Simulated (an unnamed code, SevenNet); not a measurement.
How the volume per atom of 1T (CdI2-type) ZrSe2 moves with the method

No measured value is used here.

| level (code) | value (Å³/atom) |
|---|---|
| SevenNet-0 | 28.63 |
| LDA (unnamed code) | … |
| PBE (unnamed code) | 28.69 |
| rVV10 (unnamed code) | 26.01 |
| HSE06 (unnamed code) | 28.09 |
| PBE0-D4 (unnamed code) | … |

Problem. Fill in the missing entries.

Solution. 
- LDA (unnamed code), value (Å³/atom): 23.43
- PBE0-D4 (unnamed code), value (Å³/atom): 24.90

SevenNet-0: it is trained on PBE data without a dispersion term, and its cell lies close to PBE's. LDA: LDA has no dispersion term either, though it tends to give short spacings of layers, chains or molecules. PBE: for a layered or molecular solid the relaxed cell lies over 5 % above the published volume, where the minimum can be shallow. PBE, HSE06: the cell comes from a level without a dispersion term, which matters for the spacing of layers, chains or molecules. Cutoffs and k meshes differ between the levels. The unnamed code's density-functional and Hartree–Fock values are scalar-relativistic unless marked +SOC, with PAW data made under PBE.

Machine-learned potentials (SevenNet-0) are trained on DFT data: a solid inside that data is no test of them.
